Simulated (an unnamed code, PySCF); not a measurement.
Pair of molecules: HCl (SMILES Cl) (first 2 atoms) with HCl (SMILES Cl); geometry from B3LYP-D3(BJ)/def2-TZVP, rigid monomers moved along the line of their centres of mass till Cl1···H4 is 2.24 Å.
(charge 0, multiplicity 1):
```xyz
4

Cl     0.1615     0.4701     0.0703
H     -0.6097    -0.4458    -0.3928
Cl    -0.6369    -0.8900     3.1936
H     -0.2174    -0.2446     2.1607
```

Quantity: the interaction energy.

Counterpoise-corrected where a basis set is named; no monomer relaxation.

Cores are frozen in the correlated methods. CBS(a, b) extrapolates the correlation energy as X⁻³ and adds the Hartree–Fock energy of set b.

Programs: unnamed code (Gaussian basis) for Hartree–Fock, density functionals and correlated methods; PySCF for the dispersion terms.

Costs are ratios of core time to PBE/def2-TZVPPD (roughly 2.5 s), for whole runs (searches for the state included, and forces where a run took them) on one shared machine, so rough; each difference counts from -1.31 kcal/mol (MP2/CBS(aug-cc-pV(T+d)Z, aug-cc-pV(Q+d)Z) + ΔCCSD(T)/aug-cc-pV(T+d)Z, a level with limits of its own).

```json
[
 {"level": "PBE/def2-TZVPPD", "basis functions": "136", "cost": "×1", "difference (kcal/mol)": "-0.25"},
 {"level": "PBE-D3(BJ)/def2-TZVPPD", "basis functions": "136", "cost": "×1", "difference (kcal/mol)": "-0.99"},
 {"level": "B3LYP/def2-TZVPPD", "basis functions": "136", "cost": "×1", "difference (kcal/mol)": "0.89"},
 {"level": "B3LYP-D3(BJ)/def2-TZVPPD", "basis functions": "136", "cost": "×1", "difference (kcal/mol)": "-0.42"},
 {"level": "PBE0-D3(BJ)/def2-TZVPPD", "basis functions": "136", "cost": "×2", "difference (kcal/mol)": "-0.65"},
 {"level": "r2SCAN/def2-TZVPPD", "basis functions": "136", "cost": "×2", "difference (kcal/mol)": "-0.26"},
 {"level": "r2SCAN-D3(BJ)/def2-TZVPPD", "basis functions": "136", "cost": "×2", "difference (kcal/mol)": "-0.49"},
 {"level": "MP2/aug-cc-pV(Q+d)Z", "basis functions": "270", "cost": "×2", "difference (kcal/mol)": "-0.34"},
 {"level": "CCSD(T)/aug-cc-pV(D+d)Z", "basis functions": "82", "cost": "×2", "difference (kcal/mol)": "1.20"},
 {"level": "wB97X-V/def2-TZVPPD", "basis functions": "136", "cost": "×3", "difference (kcal/mol)": "0.11"},
 {"level": "wB97M-V/def2-TZVPPD", "basis functions": "136", "cost": "×4", "difference (kcal/mol)": "0.16"},
 {"level": "CCSD(T)/aug-cc-pV(T+d)Z", "basis functions": "156", "cost": "×20", "difference (kcal/mol)": "0.37"}
]
```

The cheapest listed level whose difference stays within 0.25 kcal/mol: PBE/def2-TZVPPD (-0.25 kcal/mol, cost ×1).

What the step from CCSD(T)/aug-cc-pV(D+d)Z to CCSD(T)/aug-cc-pV(T+d)Z costs and buys: 82 to 156 functions, cost ×7 (rough); the difference goes from 1.20 to 0.37 kcal/mol.

The unnamed code is a quantum-chemistry and plane-wave program.
